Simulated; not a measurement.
`OB[SiH3]`. The species carries charge 0 and has multiplicity 1.

```csv
atom,x (Å),y (Å),z (Å)
O1,0.8050,1.3528,-0.9401
B2,0.7918,0.3329,-0.0550
Si3,-0.9407,-0.6590,0.2958
H4,1.6687,1.7639,-1.0428
H5,1.8140,0.0313,0.5098
H6,-1.2824,-0.5725,1.7453
H7,-0.7622,-2.1055,-0.0221
H8,-2.0942,-0.1438,-0.4909
```

Q: What are the harmonic wavenumbers in cm⁻¹ at PBE0-D4/def2-TZVP (finite differences of forces, unscaled)? (An estimate is asked.)

A: the program gave: 75, 236, 408, 504, 654, 659, 888, 889, 935, 945, 993, 1184, 1368, 2201, 2202, 2220, 2539, 3848.

Q: Is this a minimum?

A: Yes, all 18 modes are real.

Q: Give the ideal-gas thermochemistry at 298.15 K and 1 bar (rigid rotor, harmonic oscillator; point group Cs, symmetry number 1).

A: Zero-point energy 136.1 kJ/mol; H(298) − E = 152.1 kJ/mol; entropy 296.1 J/(mol·K), of which translation 159.9, rotation 99.2, vibration 37.0; G(298) − E = 63.8 kJ/mol. Modes under 100 cm⁻¹ are hindered rotations or soft bends, so the harmonic entropy is rough.

Wall-clock times of runs on this molecule (8 atoms): PBE0-D4/def2-TZVP relaxation, 19 s; PBE0-D4/def2-TZVP vibrational analysis, 57 s. They ran on 2 threads of Arm Neoverse V1. The hosts were shared with other jobs. The program was a development build.
